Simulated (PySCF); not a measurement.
HOMO energy and vertical ionisation energy

ωB97X-D3(BJ)/ma-def2-TZVP single points (PySCF) on relaxed neutral molecules. The ionisation energy is the difference of two SCF energies at the neutral's structure.

```tsv
molecule	−ε(HOMO) / eV	vertical ionisation energy / eV
`CCOC` (C3H8O)	9.91	9.87
butyraldehyde, `CCCC=O` (C4H8O)	9.92	9.93
propionaldehyde, `CCC=O` (C3H6O)	10.00	10.06
1,2-epoxybutane, `CC[C@H]1CO1` (C4H8O)	10.36	10.29
1-propanol, `CCCO` (C3H8O)	10.40	10.49
ethanol, `CCO` (C2H6O)	10.50	10.69
methanol, `CO` (CH4O)	10.58	?
ethyl formate, `CCOC=O` (C3H6O2)	10.86	10.92
```

Problem. Fit a straight line to the complete rows and predict the ionisation energy of methanol, `CO` (CH4O).

Solution. IE = -1.007 + 1.102·(−ε) (7 points, rms 0.07 eV, correlation 0.980). At 10.58 this gives 10.65 eV; the calculation itself gave 11.01 eV, so the fit is off by 0.36. That is 4.9 times the rms, an unusual miss.

(methanol) Hardware: 1 thread of Arm Neoverse V2, shared with other jobs. Command: `OMP_NUM_THREADS=1 python redox_run.py task.json out`. Structures, frequencies and single points: 78 s.
